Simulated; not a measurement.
in.yaml

```yaml
crystal:
  periodic: [false, false, false]
  atoms:
    - {symbol: Ga, position_ang: [0.000000, 0.025333, 0.000000]}
    - {symbol: H, position_ang: [0.000000, -2.047258, 0.000000]}
    - {symbol: H, position_ang: [0.000000, 0.147438, -1.527170]}
    - {symbol: H, position_ang: [0.000000, 0.147438, 1.527170]}
basis:
  gaussian: {orbitals: 6-31G}
total_charge: 1
magnetization: {spin_polarized: false, initial_magnetization: 1}
correlation: {active_space: {window: {electrons: 1, orbitals: 2}, fixed_orbitals: true}}
```

```sh
$ dft run in.yaml --threads 1 --pin off --events-out ev --progress --plain --max-ram 2393MiB
```

Q: Roughly how long does this take on 1 thread of Arm Neoverse V1, shared host, and how much host memory?

A: 0.3 s wall and 0.21 GiB.

```
349 factors; integrals over basis functions are off by at most 6.5e-4 eV
mean field evaluation 1: about -52361.4745 eV, gradient 8.1e0 eV
mean field evaluation 2: about -52361.4992 eV, gradient 8.2e0 eV
mean field evaluation 4: about -52362.3186 eV, gradient 5.3e-1 eV
mean field evaluation 8: about -52362.3211 eV, gradient 1.1e-4 eV
mean field -52362.32107581 eV, -1924.2798070802 hartree, gradient 5.6e-6 eV, S^2 0.750000; 0 other end points of the search recorded, 0 dependent functions left out
reference -52362.32107581 eV, -1924.2798070802 hartree; 17, 16 occupied and 18, 19 virtual orbitals, 349 factors
state -52362.32107581 eV, -1924.2798070802 hartree
Total energy: -52362.32107581 eV, -1924.2798070802 hartree
```
